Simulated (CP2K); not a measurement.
**NH3 (ammonia) at GFN1-xTB**

What is the energy change on altering one bond length of NH3 (ammonia) at GFN1-xTB? 

The calculation is run with CP2K 2026.2.

5 further runs of the same task are left out: 2 that didn't finish, 3 set aside as unsound or not needed.

### Step 1. Starting point

The species is NH3 (4 atoms), meant as a singlet with charge 0. As SMILES, `N`. The coordinates come from a PBE0-D4/def2-TZVP relaxation.

Bond lengths: N1–H2 1.013 Å, N1–H3 1.013 Å, N1–H4 1.013 Å. Angles: H2–N1–H3 107.1°, H2–N1–H4 107.1°, H3–N1–H4 107.1°.

### Step 2. A single-point energy at GFN1-xTB

The input, molecule.inp:

```
&FORCE_EVAL
  METHOD QUICKSTEP
  &DFT
    CHARGE 0
    MULTIPLICITY 1
    # Quickstep
    &QS
      METHOD XTB
      EPS_DEFAULT 1.0E-10
      &XTB
        GFN_TYPE 1
        CHECK_ATOMIC_CHARGES F
      &END XTB
    &END QS
    # isolated system
    &POISSON
      PERIODIC NONE
      POISSON_SOLVER ANALYTIC
    &END POISSON
    &SCF
      SCF_GUESS ATOMIC
      EPS_SCF 1.0E-06
      MAX_SCF 30
      &OT ON
        MINIMIZER DIIS
        PRECONDITIONER FULL_ALL
      &END OT
      &OUTER_SCF
        EPS_SCF 1.0E-06
        MAX_SCF 10
      &END OUTER_SCF
    &END SCF
    &PRINT
      &MOMENTS
        PERIODIC F
        REFERENCE COM
        MAX_MOMENT 1
      &END MOMENTS
      &MO_CUBES
        NLUMO 3
        NHOMO -1
        WRITE_CUBE F
      &END MO_CUBES
      &HIRSHFELD OFF
      &END HIRSHFELD
    &END PRINT
  &END DFT
  # atoms, cell and kinds
  &SUBSYS
    &CELL
      ABC [angstrom] 11.4 10.7 11.5
      PERIODIC NONE
    &END CELL
    &COORD
      N     -0.069910     0.249470     0.110930
      H      0.490470    -0.301820     0.749180
      H     -0.887480    -0.301940    -0.118910
      H      0.466920     0.354280    -0.741200
    &END COORD
    &TOPOLOGY
      &CENTER_COORDINATES
      &END CENTER_COORDINATES
    &END TOPOLOGY
  &END SUBSYS
&END FORCE_EVAL

&GLOBAL
  PROJECT molecule
  RUN_TYPE ENERGY
  PRINT_LEVEL MEDIUM
&END GLOBAL
```

The run is started by

```sh
$ OMP_NUM_THREADS=1 cp2k.psmp -i molecule.inp -o molecule.out
```

The program printed:

```text
CP2K| version string:                                       CP2K version 2026.2
[...]
 GLOBAL| Method name                                                        CP2K
[...]
 GLOBAL| Run type                                                         ENERGY
[...]
                             - Atoms:                                          4
[...]
                             - Spherical basis functions:                     10
[...]
 Number of electrons:                                                          8
[...]
     1 OT DIIS     0.15E+00    0.0     0.07783409        -4.8112491100 -4.81E+00
[...]
     7 OT DIIS     0.15E+00    0.0     0.00000003        -4.8302488216 -6.51E-12
  *** SCF run converged in     7 steps ***
[...]
 TB_DIPOLE| Moment [Debye]          0.25444212      -0.90798801      -0.40374662
 TB_DIPOLE| Derivative [a.u.]       0.00000000       0.00000000       0.00000000
[...]
 ENERGY| Total FORCE_EVAL ( QS ) energy [hartree]             -4.830248821634659
[...]
```

Wall time 0.42 s (1 thread of Arm Neoverse V1, shared host).

### Step 3. The distorted shape

The input, run.inp:

```
&GLOBAL
    PROJECT run
    RUN_TYPE ENERGY
    PRINT_LEVEL MEDIUM
&END GLOBAL

&FORCE_EVAL
    METHOD QS
    &DFT
        ! Quickstep
        &QS
            METHOD XTB
            EPS_DEFAULT 1.0E-10
            &XTB
                GFN_TYPE 1
                CHECK_ATOMIC_CHARGES F
            &END XTB
        &END QS
        &POISSON
            PERIODIC NONE
            POISSON_SOLVER ANALYTIC
        &END POISSON
        ! SCF settings
        &SCF
            SCF_GUESS ATOMIC
            EPS_SCF 1.0E-06
            MAX_SCF 30
            &OT
                MINIMIZER DIIS
                PRECONDITIONER FULL_ALL
            &END OT
            &OUTER_SCF
                EPS_SCF 1.0E-06
                MAX_SCF 10
            &END OUTER_SCF
        &END SCF
        ! extra output
        &PRINT
            &MOMENTS
                PERIODIC F
                REFERENCE COM
                MAX_MOMENT 1
            &END MOMENTS
            &MO_CUBES
                NLUMO 3
                NHOMO -1
                WRITE_CUBE F
            &END MO_CUBES
            &HIRSHFELD OFF
            &END HIRSHFELD
        &END PRINT
    &END DFT
    ! structure
    &SUBSYS
        &CELL
            ABC 11.6 10.7 11.9
            PERIODIC NONE
        &END CELL
        &COORD
            N     -0.338349     0.197060     0.537033
            H      0.222031    -0.354230     1.175283
            H     -1.155919    -0.354350     0.307193
            H      0.466920     0.354280    -0.741200
        &END COORD
        &TOPOLOGY
            &CENTER_COORDINATES
            &END CENTER_COORDINATES
        &END TOPOLOGY
    &END SUBSYS
&END FORCE_EVAL
```

The run is started by

```sh
$ OMP_NUM_THREADS=1 cp2k.psmp -i run.inp -o run.out
```

The program printed:

```text
CP2K| version string:                                       CP2K version 2026.2
[...]
 GLOBAL| Method name                                                        CP2K
[...]
 GLOBAL| Run type                                                         ENERGY
[...]
                             - Atoms:                                          4
[...]
                             - Spherical basis functions:                     10
[...]
 Number of electrons:                                                          8
[...]
     1 OT DIIS     0.15E+00    0.0     0.15632502        -4.7043111056 -4.70E+00
[...]
     8 OT DIIS     0.15E+00    0.0     0.00000038        -4.7478660040 -1.81E-11
  *** SCF run converged in     8 steps ***
[...]
 TB_DIPOLE| Moment [Debye]          0.19735541      -0.94318411      -0.31312710
 TB_DIPOLE| Derivative [a.u.]       0.00000000       0.00000000       0.00000000
[...]
 ENERGY| Total FORCE_EVAL ( QS ) energy [hartree]             -4.747866004004479
[...]
```

It took 0.4 s on 1 thread of Arm Neoverse V1, shared host.

### Step 4. Outcome

At GFN1-xTB:

| quantity | value |
| --- | --- |
| first shape: total energy | -4.83025 Eh |
| first shape: dipole moment (from atomic charges alone) | 1.03 D |
| first shape: HOMO energy | -11.27 eV |
| first shape: dispersion energy | -0.77 kJ/mol |
| distorted shape: total energy | -4.74787 Eh |
| distorted shape: dipole moment (from atomic charges alone) | 1.01 D |
| distorted shape: HOMO energy | -11.41 eV |
| distorted shape: dispersion energy | -1.00 kJ/mol |
| energy change with the N1–H4 bond stretched from 1.013 to 1.519 Å | 2.242 eV |

**Reading.** One bond (distorted shape) is far stretched, which a spin-restricted single reference describes badly. With the N1–H4 bond stretched from 1.013 to 1.519 Å the energy rises by 2.24 eV (52 kcal/mol). The first shape isn't relaxed at this level, so the change isn't measured from a minimum. A restricted reference can't describe the breaking bond well at this length. The dipole (first shape) comes from point charges on the atoms alone, without atomic dipoles, so it is partial. The dipole (distorted shape) comes from point charges on the atoms alone, without atomic dipoles, so it is partial.
